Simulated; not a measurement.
**SiMo3: computed property card**

SiMo3 (A15 (Cr3Si type), Pm-3n), a = 4.8326 Å, b = 4.8326 Å, c = 4.8326 Å, α = 90.00°, β = 90.00°, γ = 90.00°.

Space group Pm-3n (No. 223), A15 (Cr3Si type); conventional cell a = 4.8326 Å, b = 4.8326 Å, c = 4.8326 Å, α = 90.00°, β = 90.00°, γ = 90.00°.

Method: the unnamed program at the LDA level (PAW). Geometry: relaxed at this level of theory. Other levels are named where they apply.

Cell and energy:

- Volume per atom: 14.11 Å³
- Density: 9.30 g/cm³
- Formation energy from the elements (no fitted shifts): -0.37 eV/atom

Electronic structure:

Electronic character: metallic (no gap)
Density of states at the Fermi level: 0.42 states/eV per atom (mean over ±0.08 eV)

Mechanics:

- Bulk modulus (Birch–Murnaghan fit) = 279 GPa
- Pressure derivative B′ = 4.3
- Elastic constants (relaxed ions, GPa) = C11 = 520, C12 = 159, C44 = 122
- Mechanical stability = stable (all eigenvalues of C positive)
- Hill bulk and shear moduli = 279 and 143 GPa
- Young's modulus = 366 GPa
- Poisson's ratio = 0.28
- Debye temperature from the elastic constants = 538 K

Phonons:

- Highest zone-centre frequency = 343 cm⁻¹
- Zone-centre stability = no imaginary mode at Γ

Measured values beside these (the calculation is for a static lattice, so differences also hold thermal and zero-point effects unless the basis says static lattice):

```tsv
quantity	measured	LDA	basis and source
ΔH_f (eV/atom)	-0.32	-0.37	room temperature; 298 K; as given in CRC Handbook of Chemistry and Physics, Standard Thermodynamic Properties of Chemical Substances
```

The LDA relaxation kept the symmetry of its start. The run is not spin-polarised. As this level gives no gap, shear constants depend on the k-mesh and smearing (Fermi–Dirac, 0.1 eV here). As this level gives no gap, phonon frequencies hold no LO–TO term and depend on the k-mesh and smearing (Fermi–Dirac, 0.1 eV here). The references are the lowest solids computed at this level, not always the standard phases. Scalar-relativistic: spin–orbit coupling is off unless named, which matters more the heavier the elements.

Potentials: the later of the program's two PAW sets.
